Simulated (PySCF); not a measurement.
All of these have the formula C5H8. The calculation used TDDFT PBE0/def2-SVPD, vertical, gas phase, core orbitals frozen in the response in PySCF 2.14.0, density-fitted response routines. Geometries: PBE0-D3(BJ)/def2-SVP; one conformer of each isolated species. Triplets are in the Tamm–Dancoff approximation.

A. `C=C1C[C@@H]1C`
B. `C=CCC=C`
C. `C=C=C(C)C`

Lowest singlet levels (six at most, fewer where fewer were computed) with oscillator strengths:

1. 5.55 eV (f 0.000); 6.35 eV (f 0.000); 6.41 eV (f 0.001); 7.08 eV (f 0.173); 7.08 eV (f 0.060); 7.30 eV (f 0.002); T1 4.41 eV
2. 6.39 eV (f 0.001); 6.86 eV (f 0.026); 7.02 eV (f 0.228); 7.28 eV (f 0.178); 7.79 eV (f 0.024); 7.91 eV (f 0.015); T1 4.26 eV
3. 6.41 eV (f 0.282); 6.61 eV (f 0.000); 7.27 eV (f 0.034); 7.51 eV (f 0.045); 7.65 eV (f 0.006); 7.74 eV (f 0.593); T1 4.24 eV

Question: Match each spectrum to its molecule.

Answer: 1 = C, 2 = A, 3 = B.
- A: S1 at 6.39 eV, HOMO-1→LUMO (97%); Löwdin shares by element: HOMO carbon 86% or more; LUMO carbon 69% or more (atoms not listed hold the other 31%); HOMO -7.39 and LUMO 0.08 eV.
- B: S1 at 6.41 eV, HOMO→LUMO (89%), HOMO-1→LUMO+1 (9%); Löwdin shares by element: HOMO carbon 82% or more (atoms not listed hold the other 18%); LUMO carbon 73% or more (atoms not listed hold the other 27%); HOMO -7.39 and LUMO -0.22 eV; point group C2, 1 of its 6 listed states under f = 0.0005.
- C: S1 at 5.55 eV, HOMO→LUMO (96%); Löwdin shares by element: HOMO carbon 79% or more (atoms not listed hold the other 21%); LUMO carbon 71% or more, hydrogen 5% or more (atoms not listed hold the other 23%); HOMO -6.88 and LUMO 0.50 eV; point group C2v, 2 of its 6 listed states under f = 0.0005.
A and B have S1 within 0.03 eV of each other; their strongest listed levels stand at 7.02 eV (f 0.228) and 7.74 eV (f 0.593).

Run times: 3 timed runs behind this (TDDFT PBE0/def2-SVPD; inputs of 13 atoms) took 55 to 75 s of wall time each, on one thread of Arm Neoverse V2 (where recorded). Some hosts were shared with other jobs.
